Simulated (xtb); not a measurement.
**C3H5ClO (propionyl chloride) at 3 levels**

Wanted: a comparison of 3 runs (GFN-FF, GFN2-xTB, GFN1-xTB) of C3H5ClO (propionyl chloride). 

The results are computed with xtb 6.7.1.

7 further runs of the same task are left out: 4 that didn't finish, 3 set aside as unsound or not needed.

## (1) Starting point

C3H5ClO: 10 atoms, total charge 0, spin state singlet. SMILES: `CCC(=O)Cl`. The shape is that of a GFN2-xTB optimisation. This is one conformer, not always the lowest.

Bond lengths: C1–C2 1.532 Å, C2–C3 1.496 Å, C3–O4 1.184 Å, C3–Cl5 1.776 Å, C1–H6 1.087 Å, C1–H7 1.087 Å, C1–H8 1.086 Å, C2–H9 1.088 Å, C2–H10 1.093 Å. Some angles: C1–C2–C3 109.2°, C2–C3–O4 127.7°, C2–C3–Cl5 112.9°, O4–C3–Cl5 119.4°, C1–C2–H9 110.6°, C1–C2–H10 109.1°, C3–C2–H9 111.0°, C3–C2–H10 107.4°, C2–C1–H6 110.5°, C2–C1–H7 110.3°.

## (2) Energy and gradient at GFN-FF (run 1)

Input file .CHRG:

```
0
```

Input file .UHF:

```
0
```

Input file input.xyz:

```xyz
10
propionyl chloride
C     -0.77440    -0.78086     0.45086
C      0.44367     0.14694     0.41241
C      0.62732     0.66209    -0.97957
O      0.89547     0.04228    -1.95158
Cl     0.36289     2.41312    -1.10764
H     -1.68064    -0.22825     0.21651
H     -0.65984    -1.58404    -0.27200
H     -0.87643    -1.21186     1.44283
H      0.32364     0.96627     1.11872
H      1.33832    -0.42568     0.66946
```

Run with:

```sh
$ xtb --grad --gfnff -- input.xyz > xtb.out 2> xtb.err
```

What it wrote:

```text
* xtb version 6.7.1
[...]
         ::                     SUMMARY                     ::
         :::::::::::::::::::::::::::::::::::::::::::::::::::::
         :: total energy              -1.467502179283 Eh    ::
         :: gradient norm              0.077374059989 Eh/a0 ::
         ::.................................................::
         :: bond energy               -1.485839912021 Eh    ::
         :: angle energy               0.002123608124 Eh    ::
         :: torsion energy             0.000570464384 Eh    ::
         :: repulsion energy           0.091536441351 Eh    ::
         :: electrostat energy        -0.070506329208 Eh    ::
         :: dispersion energy         -0.004590588961 Eh    ::
         :: HB energy                  0.000000000000 Eh    ::
         :: XB energy                  0.000000000000 Eh    ::
         :: bonded atm energy         -0.000795862952 Eh    ::
         :: external energy            0.000000000000 Eh    ::
         :: add. restraining           0.000000000000 Eh    ::
         :: total charge               0.000000000000 e     ::
[...]
molecular dipole:
                 x           y           z       tot (Debye)
 q only:       -0.653      -0.367       1.639       4.581
           -------------------------------------------------
          | TOTAL ENERGY               -1.467502179283 Eh   |
          | GRADIENT NORM               0.077374059989 Eh/α |
           -------------------------------------------------
########################################################################
[WARNING] Runtime exception occurred
-1- gfnff_setup: Could not read topology file.
########################################################################
[...]
```

Standard error:

```text
normal termination of xtb
```

Run time: 0.013 s. Hardware: 1 thread of Arm Neoverse V2, shared host.

## (3) Energy and gradient at GFN2-xTB (run 2)

.CHRG is that of step 2.

.UHF is that of step 2.

Input file input.xyz:

```xyz
10

C     -0.774400    -0.780860     0.450860
C      0.443670     0.146940     0.412410
C      0.627320     0.662090    -0.979570
O      0.895470     0.042280    -1.951580
Cl     0.362890     2.413120    -1.107640
H     -1.680640    -0.228250     0.216510
H     -0.659840    -1.584040    -0.272000
H     -0.876430    -1.211860     1.442830
H      0.323640     0.966270     1.118720
H      1.338320    -0.425680     0.669460
```

Run with:

```sh
$ xtb input.xyz --gfn2 --grad --json > run.log
```

What it wrote:

```text
* xtb version 6.7.1
[...]
          :  # basis functions                  31          :
[...]
          :  # electrons                        30          :
[...]
          :  Hamiltonian                  GFN2-xTB          :
[...]
          :  net charge                          0          :
          :  unpaired electrons                  0          :
[...]
   *** convergence criteria satisfied after 13 iterations ***
[...]
         ::                     SUMMARY                     ::
         :::::::::::::::::::::::::::::::::::::::::::::::::::::
         :: total energy             -17.586024325466 Eh    ::
         :: gradient norm              0.000823546246 Eh/a0 ::
         :: HOMO-LUMO gap              4.213463485114 eV    ::
         ::.................................................::
         :: SCC energy               -17.750447300202 Eh    ::
         :: -> isotropic ES            0.026797686868 Eh    ::
         :: -> anisotropic ES         -0.000332289374 Eh    ::
         :: -> anisotropic XC          0.004156573723 Eh    ::
         :: -> dispersion             -0.005426543590 Eh    ::
         :: repulsion energy           0.164422974737 Eh    ::
         :: add. restraining           0.000000000000 Eh    ::
         :: total charge               0.000000000000 e     ::
         :::::::::::::::::::::::::::::::::::::::::::::::::::::
[...]
        15        2.0000           -0.4349731             -11.8362 (HOMO)
        16                         -0.2801312              -7.6228 (LUMO)
[...]
     #   Z          covCN         q      C6AA      α(0)
     1   6          3.756    -0.104    22.542     6.770
     2   6          3.828    -0.085    22.093     6.688
     3   6          2.727     0.313    21.682     7.623
     4   8          0.876    -0.289    19.576     5.933
     5  17          0.935    -0.172   104.532    15.642
     6   1          0.925     0.054     2.275     2.358
     7   1          0.925     0.061     2.190     2.314
     8   1          0.925     0.060     2.198     2.318
     9   1          0.925     0.077     2.009     2.217
    10   1          0.924     0.085     1.930     2.173
[...]
molecular dipole:
                 x           y           z       tot (Debye)
 q only:       -0.239      -0.555       1.116
   full:       -0.224      -0.308       1.066       2.878
molecular quadrupole (traceless):
[...]
          | TOTAL ENERGY              -17.586024325466 Eh   |
          | GRADIENT NORM               0.000823546246 Eh/α |
          | HOMO-LUMO GAP               4.213463485114 eV   |
           -------------------------------------------------
[...]
```

Standard error:

```text
normal termination of xtb
```

Wall time 0.022 s (1 thread of Arm Neoverse V2, shared host).

## (4) Energy and forces at GFN1-xTB (run 3)

.CHRG is that of step 3.

.UHF is that of step 3.

Input file struc.tmol:

```
$coord
     -1.463403910910     -1.475611541675      0.852001920549  c
      0.838414789713      0.277676356753      0.779341951057  c
      1.185462992500      1.251168769853     -1.851119019900  c
      1.692193052819      0.079897620549     -3.687951710297  o
      0.685762713365      4.560135905857     -2.093136244680  cl
     -3.175949314091     -0.431329987946      0.409144603243  h
     -1.246916886073     -2.993401770452     -0.514005505898  h
     -1.656212667406     -2.290083501389      2.726553544394  h
      0.611590962974      1.825985662442      2.114074410141  h
      2.529058267109     -0.804418616731      1.265096051392  h
$end
```

Run with:

```sh
$ xtb --grad --json --gfn 1 -- struc.tmol | tee run.log
```

What it wrote:

```text
* xtb version 6.7.1
[...]
          :  # basis functions                  36          :
[...]
          :  # electrons                        30          :
[...]
          :  Hamiltonian                  GFN1-xTB          :
[...]
          :  net charge                          0          :
          :  unpaired electrons                  0          :
[...]
   *** convergence criteria satisfied after 10 iterations ***
[...]
         ::                     SUMMARY                     ::
         :::::::::::::::::::::::::::::::::::::::::::::::::::::
         :: total energy             -17.992751781427 Eh    ::
         :: gradient norm              0.019124504944 Eh/a0 ::
         :: HOMO-LUMO gap              4.659161123261 eV    ::
         ::.................................................::
         :: SCC energy               -18.155405339024 Eh    ::
         :: -> electrostatic           0.048177750580 Eh    ::
         :: repulsion energy           0.165968432291 Eh    ::
         :: dispersion energy         -0.003314874694 Eh    ::
         :: halogen bond corr.         0.000000000000 Eh    ::
         :: add. restraining           0.000000000000 Eh    ::
         :: total charge              -0.000000000000 e     ::
         :::::::::::::::::::::::::::::::::::::::::::::::::::::
[...]
        15        2.0000           -0.4696825             -12.7807 (HOMO)
        16                         -0.2984615              -8.1215 (LUMO)
[...]
     #   Z sym  total        # sym  WBO       # sym  WBO       # sym  WBO
 ---------------------------------------------------------------------------
     1   6      3.991 --     2      0.988     6      0.988     7      0.986
                             8      0.986
     2   6      3.994 --     3      0.999     1      0.988     9      0.980
                            10      0.955
     3   6      3.843 --     4      1.859     2      0.999     5      0.948
     4   8      2.095 --     3      1.859     5      0.148
     5  17      1.158 --     3      0.948     4      0.148
     6   1      1.002 --     1      0.988
     7   1      1.001 --     1      0.986
     8   1      1.003 --     1      0.986
     9   1      1.016 --     2      0.980
    10   1      1.002 --     2      0.955
 ---------------------------------------------------------------------------
[...]
          | TOTAL ENERGY              -17.992751781427 Eh   |
          | GRADIENT NORM               0.019124504944 Eh/α |
          | HOMO-LUMO GAP               4.659161123261 eV   |
           -------------------------------------------------
[...]
```

Standard error:

```text
normal termination of xtb
```

Wall time 0.022 s (1 thread of Arm Neoverse V2, shared host).

## (5) All runs side by side

| run | level | energy (Eh) | dipole moment (D) | dispersion energy (kJ/mol) | largest force (eV/Å) | wall time |
| --- | --- | --- | --- | --- | --- | --- |
| 1 | GFN-FF | -1.467502 | 4.58 | -12.05 | 3.078 | 0.013 s |
| 2 | GFN2-xTB | -17.586024 | 2.88 | -14.25 | 0.026 | 0.022 s |
| 3 | GFN1-xTB | -17.992752 | 3.54 | -8.70 | 0.820 | 0.022 s |

## (6) Summary of results

| quantity | value |
| --- | --- |
| run 3: total energy | -17.99275 Eh |
| run 3: dipole moment | 3.54 D |
| run 3: HOMO energy | -12.78 eV |
| run 3: LUMO energy | -8.12 eV |
| run 3: HOMO–LUMO gap | 4.66 eV |
| run 3: dispersion energy | -8.70 kJ/mol |
| run 3: largest force on an atom | 0.820 eV/Å |

In words: The dipole moment (its size) runs from 2.88 D (GFN2-xTB) to 4.58 D (GFN-FF). Force-field and semi-empirical energies have zeros of their own, so their totals don't compare. All runs together took 0.057 s, the longest 0.022 s.
